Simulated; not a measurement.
# Nudged elastic band run: AlClH$_{2}$N, charge -1

Input:

```yaml
crystal:
  periodic: [false, false, false]
  atoms:
    - { symbol: "N", position_ang: [-1.280382, -0.285072, -0.422759] }
    - { symbol: Al, position_ang: [0.322535, 0.069633, 0.075541] }
    - { symbol: Cl, position_ang: [1.891173, 0.261371, -1.45416] }
    - { symbol: H, position_ang: [-1.999484, -0.373616, 0.300661] }
    - { symbol: H, position_ang: [1.066158, 0.327674, 1.500717] }
total_charge: -1
basis:
  gaussian: { orbitals: def2-SVP }
hamiltonian:
  xc: pbe0
  dispersion: d4
neb:
  order_check: false
  images: 8
  f_tol: 0.05
  max_iterations: 60
  climbing: false
  final_atoms:
    - { symbol: "N", position_ang: [-0.56502975, -0.07797647, 0.42135733] }
    - { symbol: Al, position_ang: [-0.12036602, -0.12985735, -1.3647738] }
    - { symbol: Cl, position_ang: [2.11598185, 0.33932413, -1.02174418] }
    - { symbol: H, position_ang: [-1.50473791, -0.23902469, 0.77358136] }
    - { symbol: H, position_ang: [0.07415182, 0.10752439, 1.19157929] }
  initial_path:
    images:
      - { positions_ang: [[-1.280382, -0.285072, -0.422759], [0.322535, 0.069633, 0.075541], [1.891173, 0.261371, -1.45416], [-1.999484, -0.373616, 0.300661], [1.066158, 0.327674, 1.500717]] }
      - { positions_ang: [[-1.21077566, -0.27241506, -0.35792132], [0.40298522, 0.09470045, 0.06736735], [1.92151188, 0.2633407, -1.48692427], [-1.88714819, -0.34181637, 0.3984877], [0.77342676, 0.25618028, 1.37899054]] }
      - { positions_ang: [[-1.14116933, -0.25975813, -0.29308365], [0.48343544, 0.11976791, 0.05919369], [1.95185075, 0.2653104, -1.51968854], [-1.77481238, -0.31001673, 0.49631441], [0.48069552, 0.18468655, 1.25726409]] }
      - { positions_ang: [[-1.07156299, -0.24710119, -0.22824597], [0.56388566, 0.14483536, 0.05102004], [1.98218963, 0.2672801, -1.55245281], [-1.66247657, -0.2782171, 0.59414111], [0.18796428, 0.11319283, 1.13553763]] }
      - { positions_ang: [[-1.00195666, -0.23444426, -0.1634083], [0.64433588, 0.16990282, 0.04284638], [2.0125285, 0.2692498, -1.58521708], [-1.55014076, -0.24641747, 0.69196782], [-0.10476696, 0.04169911, 1.01381118]] }
      - { positions_ang: [[-0.92247307, -0.21143364, -0.0696176], [0.59512465, 0.14773722, -0.1171886], [2.03750726, 0.27791126, -1.53717087], [-1.49516897, -0.23146288, 0.74451452], [-0.21498987, 0.01723804, 0.97946254]] }
      - { positions_ang: [[-0.83311224, -0.17806935, 0.05312614], [0.41625198, 0.07833858, -0.4290849], [2.05712591, 0.29326448, -1.4083142], [-1.4975612, -0.23335333, 0.75178123], [-0.14270445, 0.03980963, 1.03249173]] }
      - { positions_ang: [[-0.74375141, -0.14470506, 0.17586987], [0.23737932, 0.00893993, -0.7409812], [2.07674455, 0.30861769, -1.27945753], [-1.49995344, -0.23524378, 0.75904794], [-0.07041903, 0.06238122, 1.08552092]] }
      - { positions_ang: [[-0.65439058, -0.11134077, 0.2986136], [0.05850665, -0.06045871, -1.0528775], [2.0963632, 0.32397091, -1.15060085], [-1.50234567, -0.23713424, 0.76631465], [0.0018664, 0.0849528, 1.13855011]] }
      - { positions_ang: [[-0.56502975, -0.07797647, 0.42135733], [-0.12036602, -0.12985735, -1.3647738], [2.11598185, 0.33932413, -1.02174418], [-1.50473791, -0.23902469, 0.77358136], [0.07415182, 0.10752439, 1.19157929]] }
```

Command:

```bash
$ dft run input.yaml --threads 1 --pin off --max-ram 2048MiB --backend cpu --events-out ev --progress --plain --runs-dir out
```

Output, in part (warnings, iteration lines, the closing report on the highest movable image, with atoms numbered from 0; the dipole of an ion depends on the origin):

```
NEB end point (image 0): max|allowed force component| = 5.419e-3 eV/Å (the criterion of neb.relax_end_points is 1.000e-2)
NEB end point (image 9): max|allowed force component| = 1.193e-2 eV/Å (the criterion of neb.relax_end_points is 1.000e-2)
NEB iter   1: max|band force component| = 2.061e1 eV/Å  barrier→ = 7.4442 eV  barrier← = 8.3235 eV  Δτ_max = 0.1974 Å  (257 SCF iters)
NEB iter   2: max|band force component| = 9.424e0 eV/Å  barrier→ = 4.0279 eV  barrier← = 4.9073 eV  Δτ_max = 0.1830 Å  (248 SCF iters)
NEB iter   3: max|band force component| = 5.628e0 eV/Å  barrier→ = 2.2674 eV  barrier← = 3.1468 eV  Δτ_max = 0.1939 Å  (251 SCF iters)
NEB iter   4: max|band force component| = 2.213e0 eV/Å  barrier→ = 1.8678 eV  barrier← = 2.7471 eV  Δτ_max = 0.1944 Å  (255 SCF iters)
NEB iter   5: max|band force component| = 2.609e0 eV/Å  barrier→ = 1.7669 eV  barrier← = 2.6462 eV  Δτ_max = 0.0987 Å  (232 SCF iters)
NEB iter   6: max|band force component| = 1.448e0 eV/Å  barrier→ = 1.8310 eV  barrier← = 2.7104 eV  Δτ_max = 0.2000 Å  (238 SCF iters)
NEB iter   7: max|band force component| = 1.011e0 eV/Å  barrier→ = 1.9452 eV  barrier← = 2.8246 eV  Δτ_max = 0.1057 Å  (245 SCF iters)
NEB iter   8: max|band force component| = 7.529e-1 eV/Å  barrier→ = 1.9859 eV  barrier← = 2.8652 eV  Δτ_max = 0.0716 Å  (238 SCF iters)
NEB iter   9: max|band force component| = 4.538e-1 eV/Å  barrier→ = 1.9452 eV  barrier← = 2.8246 eV  Δτ_max = 0.0408 Å  (234 SCF iters)
NEB iter  10: max|band force component| = 2.360e-1 eV/Å  barrier→ = 1.9266 eV  barrier← = 2.8059 eV  Δτ_max = 0.0351 Å  (213 SCF iters)
NEB iter  11: max|band force component| = 1.884e-1 eV/Å  barrier→ = 1.9141 eV  barrier← = 2.7934 eV  Δτ_max = 0.1078 Å  (220 SCF iters)
NEB iter  12: max|band force component| = 5.288e-1 eV/Å  barrier→ = 1.9423 eV  barrier← = 2.8217 eV  Δτ_max = 0.0556 Å  (232 SCF iters)
NEB iter  13: max|band force component| = 1.437e-1 eV/Å  barrier→ = 1.9183 eV  barrier← = 2.7977 eV  Δτ_max = 0.1123 Å  (223 SCF iters)
NEB iter  14: max|band force component| = 6.313e-1 eV/Å  barrier→ = 1.9761 eV  barrier← = 2.8554 eV  Δτ_max = 0.0548 Å  (228 SCF iters)
NEB iter  15: max|band force component| = 4.950e-1 eV/Å  barrier→ = 1.9351 eV  barrier← = 2.8144 eV  Δτ_max = 0.0549 Å  (222 SCF iters)
NEB iter  16: max|band force component| = 1.430e-1 eV/Å  barrier→ = 1.9288 eV  barrier← = 2.8082 eV  Δτ_max = 0.0590 Å  (223 SCF iters)
NEB iter  17: max|band force component| = 2.733e-1 eV/Å  barrier→ = 1.9081 eV  barrier← = 2.7875 eV  Δτ_max = 0.0291 Å  (232 SCF iters)
NEB iter  18: max|band force component| = 1.088e-1 eV/Å  barrier→ = 1.9032 eV  barrier← = 2.7825 eV  Δτ_max = 0.0107 Å  (214 SCF iters)
NEB iter  19: max|band force component| = 7.740e-2 eV/Å  barrier→ = 1.9034 eV  barrier← = 2.7828 eV  Δτ_max = 0.0087 Å  (188 SCF iters)
NEB iter  20: max|band force component| = 1.457e-2 eV/Å  barrier→ = 1.9084 eV  barrier← = 2.7878 eV  Δτ_max = 0.0000 Å  (404 SCF iters)
Total energy: -20626.29312074 eV, -758.0022911837 hartree
Atom 0 at    -1.031967    -0.457364    -0.184182 Å, force    -0.223417     0.102734    -0.294185 eV/Å
Atom 1 at     0.406383     0.590728    -0.109495 Å, force    -0.067321    -0.253975     0.037267 eV/Å
Atom 2 at     2.048569     0.151089    -1.539928 Å, force    -0.001625     0.046592     0.038958 eV/Å
Atom 3 at    -1.584814     0.001613     0.557500 Å, force    -0.010406    -0.041441     0.001274 eV/Å
Atom 4 at     0.161828    -0.286076     1.276105 Å, force     0.302769     0.146090     0.216685 eV/Å
Dipole moment:     0.416859     0.149658    -0.249406 e Å
```

The run converged. Neighbouring images differ by up to 1.5 eV, so the band resolves the path poorly. No image climbed, so the highest image needn't sit at the top of the path. The orbitals stay closed-shell, which can raise the energy where a bond breaks towards radicals; this wasn't checked here. Limits of this set-up: an anion without diffuse functions.

Final band (atoms are numbered from 1 in the order of the input):

```json
{"image": "0", "path coordinate (Å)": "0.00", "energy (eV)": "0.00", "Al2–H5 (Å)": "1.63", "N1–H5 (Å)": "3.10"}
{"image": "1", "path coordinate (Å)": "0.40", "energy (eV)": "0.09", "Al2–H5 (Å)": "1.62", "N1–H5 (Å)": "2.97"}
{"image": "2", "path coordinate (Å)": "0.79", "energy (eV)": "0.48", "Al2–H5 (Å)": "1.61", "N1–H5 (Å)": "2.70"}
{"image": "3", "path coordinate (Å)": "1.19", "energy (eV)": "1.24", "Al2–H5 (Å)": "1.61", "N1–H5 (Å)": "2.33"}
{"image": "4", "path coordinate (Å)": "1.59", "energy (eV)": "1.91", "Al2–H5 (Å)": "1.66", "N1–H5 (Å)": "1.89"}
{"image": "5", "path coordinate (Å)": "1.98", "energy (eV)": "1.17", "Al2–H5 (Å)": "1.75", "N1–H5 (Å)": "1.40"}
{"image": "6", "path coordinate (Å)": "2.38", "energy (eV)": "-0.30", "Al2–H5 (Å)": "2.07", "N1–H5 (Å)": "1.05"}
{"image": "7", "path coordinate (Å)": "2.78", "energy (eV)": "-0.60", "Al2–H5 (Å)": "2.43", "N1–H5 (Å)": "1.02"}
{"image": "8", "path coordinate (Å)": "3.17", "energy (eV)": "-0.80", "Al2–H5 (Å)": "2.60", "N1–H5 (Å)": "1.02"}
{"image": "9", "path coordinate (Å)": "3.57", "energy (eV)": "-0.88", "Al2–H5 (Å)": "2.57", "N1–H5 (Å)": "1.02"}
```

Time of the run: 8.6 min on 1 thread of Intel(R) Xeon(R) Processor @ 2.50GHz (Skylake/Cascade Lake), on a shared host, peak memory 0.12 GiB.
